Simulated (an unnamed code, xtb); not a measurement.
Species: BeH (charge +1, singlet). SMILES: [BeH+]

Atoms: Be1, H2. Bonds: Be1-H2.

Optimised bond lengths (Å) and angles (degrees) at several levels: GFN2-xTB with xtb; SVWN5/def2-TZVP with the unnamed code; B3LYP-D3(BJ)/def2-TZVP with the unnamed code; wB97X-V/def2-TZVP with the unnamed code; MP2/def2-TZVP with the unnamed code.

```tsv
coordinate	GFN2-xTB	SVWN5/def2-TZVP	B3LYP-D3(BJ)/def2-TZVP	wB97X-V/def2-TZVP	MP2/def2-TZVP
Be1-H2	1.398	1.346	1.322	1.324	[?]
```

Problem. Fill in the missing entries.

Solution. 
- Be1-H2, MP2/def2-TZVP: 1.318
